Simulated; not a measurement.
Method: frozen-core CCSD(T)/cc-pVTZ // B3LYP-D3(BJ)/def2-TZVP.

Input:
```yaml
crystal:
  periodic: [false, false, false]
  atoms:
    - { symbol: C, position_ang: [0.799892, -1.477019, 1.844579] }
    - { symbol: C, position_ang: [0.343378, -1.597286, 0.426448] }
    - { symbol: C, position_ang: [-0.246226, -0.233658, 0.262591] }
    - { symbol: C, position_ang: [1.115961, -0.403469, 0.853843] }
    - { symbol: H, position_ang: [1.619374, -2.117525, 2.152334] }
    - { symbol: H, position_ang: [0.064895, -1.280582, 2.624504] }
    - { symbol: H, position_ang: [0.586071, -2.337537, -0.315837] }
    - { symbol: H, position_ang: [-0.297536, 0.160813, -0.746504] }
    - { symbol: H, position_ang: [-1.071005, 0.06949, 0.906744] }
    - { symbol: H, position_ang: [2.06893, -0.04618, 0.504485] }
basis:
  gaussian: { orbitals: cc-pVTZ }
correlation:
  method: ccsd_t
```

Output:

```
Functional definition: HF
1147 factors; integrals over basis functions are off by at most 1.1e-3 eV
mean field evaluation 1: about -4212.8667 eV, gradient 3.2e1 eV
mean field evaluation 2: about -4212.8699 eV, gradient 3.2e1 eV
mean field evaluation 4: about -4215.6842 eV, gradient 3.7e0 eV
mean field evaluation 8: about -4215.7247 eV, gradient 1.5e-1 eV
mean field evaluation 16: about -4215.7239 eV, gradient 4.0e-1 eV
mean field -4215.72481058 eV, -154.9250292679 hartree, gradient 2.4e-6 eV, S^2 0.000000; 0 other end points of the search recorded, 0 dependent functions left out
4 core orbitals not correlated
reference -4215.72481058 eV, -154.9250292679 hartree; 11, 11 occupied and 189, 189 virtual orbitals, 1147 factors
second order -18.19837231 eV of doubles, -0.00000000 eV of singles
cycle   1  -18.42879480 eV  change   -2.3e-1 eV  update   8.1e-2
cycle   2  -18.88105651 eV  change   -4.5e-1 eV  update   2.2e-2
cycle   3  -18.94069453 eV  change   -6.0e-2 eV  update   8.2e-3
cycle   4  -18.93996118 eV  change    7.3e-4 eV  update   1.9e-3
cycle   5  -18.94134804 eV  change   -1.4e-3 eV  update   5.9e-4
cycle   6  -18.94143641 eV  change   -8.8e-5 eV  update   1.7e-4
cycle   7  -18.94137388 eV  change    6.3e-5 eV  update   5.4e-5
cycle   8  -18.94138689 eV  change   -1.3e-5 eV  update   2.1e-5
perturbative correction -0.86028024 eV, -0.0316147158 hartree
Total energy: -4235.52647771 eV, -155.6527271129 hartree
```

Cost: about 40 core-seconds (a rough figure).
